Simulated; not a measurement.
C (lonsdaleite, i.e. hexagonal diamond, not graphite; P6₃/mmc, No. 194, 4 atoms in the cell; start mp-47): properties by level of theory

```csv
level (code),lattice constant a (Å),lattice parameter c (Å)
LDA,2.483,4.136
PBEsol,2.499,4.161
PBE-D3(BJ),2.501,4.163
r²SCAN+rVV10,2.501,4.166
```

Caveats: the relaxation could not lower the start's symmetry, so the cell can be a saddle point above a distorted one (LDA, PBEsol, PBE-D3(BJ), r²SCAN+rVV10). The program's density-functional and Hartree–Fock values are scalar-relativistic unless marked +SOC, with PAW data made under PBE.

Computed values are for the static lattice.

A start named mp-… is a Materials Project structure, which need not be a measured phase.

The program is a quantum-chemistry and plane-wave code.
